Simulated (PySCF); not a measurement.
C₅H₈.
SMILES with atom numbers: `[CH2:1]=[CH:2]/[CH:3]=[CH:4]/[CH3:5]` (hydrogens: H6, H7 on C1; H8 on C2; H9 on C3; H10 on C4; H11, H12, H13 on C5)

Structure optimised with GFN2-xTB, isolated species.

(1) What internal coordinates does the optimisation give?

Results:

(1) 
```json
{"bond": "C1=C2", "length (bohr)": "2.512", "order": "double"}
{"bond": "C2–C3", "length (bohr)": "2.730", "order": "single"}
{"bond": "C3=C4", "length (bohr)": "2.517", "order": "double"}
{"bond": "C4–C5", "length (bohr)": "2.814", "order": "single"}
{"bond": "C1–H6", "length (bohr)": "2.034", "order": "single"}
{"bond": "C1–H7", "length (bohr)": "2.037", "order": "single"}
{"bond": "C2–H8", "length (bohr)": "2.046", "order": "single"}
{"bond": "C3–H9", "length (bohr)": "2.046", "order": "single"}
{"bond": "C4–H10", "length (bohr)": "2.047", "order": "single"}
{"bond": "C5–H11, C5–H12, C5–H13", "length (bohr)": "2.058", "order": "single"}
```

Bonds in one row agree within 0.02 bohr and their mean is given. Orders are formal, as drawn. A selection of angles:
```json
{"angle": "C2–C1–H6", "degrees": "122.1"}
{"angle": "C2–C1–H7", "degrees": "121.6"}
{"angle": "H6–C1–H7", "degrees": "116.3"}
{"angle": "C1–C2–C3", "degrees": "123.9"}
{"angle": "C1–C2–H8", "degrees": "120.1"}
{"angle": "C3–C2–H8", "degrees": "116.0"}
{"angle": "C2–C3–C4", "degrees": "123.9"}
{"angle": "C2–C3–H9", "degrees": "116.3"}
{"angle": "C4–C3–H9", "degrees": "119.9"}
{"angle": "C3–C4–C5", "degrees": "124.7"}
{"angle": "C3–C4–H10", "degrees": "119.7"}
{"angle": "C5–C4–H10", "degrees": "115.6"}
{"angle": "C4–C5–H11", "degrees": "111.1"}
{"angle": "C4–C5–H12", "degrees": "110.3"}
{"angle": "H11–C5–H12", "degrees": "108.9"}
{"angle": "H12–C5–H13", "degrees": "107.4"}
```

Torsions: C1–C2–C3–C4 180° (antiperiplanar); C2–C3–C4–C5 180° (antiperiplanar).

Of the pairs four or more bonds apart, H9···H11 is among the closest relative to their van der Waals radii: 2.42 Å, 101 % of the sum of Bondi's values. The 4 C–C bonds span 1.329 Å (C1=C2, drawn double) to 1.489 Å (C4–C5, drawn single), a spread of 0.160 Å. The 5 heavy atoms lie in one plane (0.000 Å rms).

Point group: Cs (every atom within 0.08 Å of its image). Stationary, but not proved a minimum. One conformer, not necessarily the lowest.

These are computed values.

Timing: the TDDFT CAM-B3LYP/def2-SVPD run behind this (13 atoms in its input) took 17 s of wall time on one thread (processor not recorded).
